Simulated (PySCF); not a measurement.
Worked example for ethylene glycol: deprotonation at atom O1

Structure: `OCCO` (C2H6O2). Non-hydrogen atoms are numbered in `[OH:1][CH2:2][CH2:3][OH:4]`.

Level of theory: ωB97X-D3(BJ)/ma-def2-TZVP single points in PySCF, grid level 2; every species was optimised with PBE0-D3(BJ)/ma-def2-SVP. ωB97X-D3(BJ) is ωB97X-V with D3(BJ) in place of VV10. Thermal corrections: PBE0-D3(BJ)/ma-def2-SVP frequencies, unscaled, ideal gas at 298.15 K and 1 bar, quasi-RRHO entropy.

Step: `OCCO` → `[O-]CCO` + H⁺.

| species | charge | multiplicity | E / Eh |
| --- | --- | --- | --- |
| `OCCO` | 0 | 1 | -230.423153 |
| `[O-]CCO` | -1 | 1 | -229.825178 |

Thermal terms, products less reactant: Δ(H − E) = -36.57 kJ/mol, Δ(G − E) = -65.61 kJ/mol (the bare proton has no electronic energy, H = 5/2 RT). 1 Eh = 2625.50 kJ/mol.

What are ΔE, ΔH and ΔG of this step?

ΔE = 0.597975 Eh = 1569.98 kJ/mol; ΔH = 1533.4 kJ/mol; ΔG = 1504.4 kJ/mol, all in the gas phase at 298.15 K and 1 bar. The digits show the arithmetic; the method itself can be off by 10 kJ/mol or more.

Run times: 3 timed runs behind this (inputs of 9 to 10 atoms) took 6.5 s to 12 min of wall time each, on one thread of Arm Neoverse V1. The hosts were shared with other jobs.
